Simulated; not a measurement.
We consider hcp Ti, described by HSE06 (PAW).

Numerical settings: plane-wave cutoff 520 eV, 12×12×8 k mesh (along the axes of the cell as run), Fermi–Dirac smearing of 0.083 eV width, no spin polarisation, scalar-relativistic PAW data made under PBE.

Computed at the level's own relaxed cell.

Hill averages of the elastic tensor: K = 127.3 GPa, G = 70.3 GPa. Volume 17.193 Å³/atom, mean atomic mass 47.867 u.

### Question
Work out the density, the sound velocities of a polycrystal and the elastic Debye temperature, and Pugh's ratio at this level.

### Answer
ρ = 1.66054 × 47.867/17.193 = 4.623 g/cm³. v_l = √[(K + 4G/3)/ρ] = 6.915 km/s and v_t = √(G/ρ) = 3.900 km/s. The mean follows from 3/v_m³ = 1/v_l³ + 2/v_t³: v_m = 4.338 km/s. Θ_D = (ħ/k_B) v_m (6π²/V)^(1/3) = 76.38 K Å s/km × 4.338 × 1.5102 Å⁻¹ = 500 K, counting all atoms of the cell. K/G = 1.81, to be set beside Pugh's rough bound of 1.75 between brittle and ductile metals.

Note: hybrids on metals are sensitive to the k mesh, and only this one mesh was run here. The shear modulus and Debye temperature come out well above those measured for titanium, and K/G well below, so the metal looks less ductile than it is.

The program is a quantum-chemistry and plane-wave code.
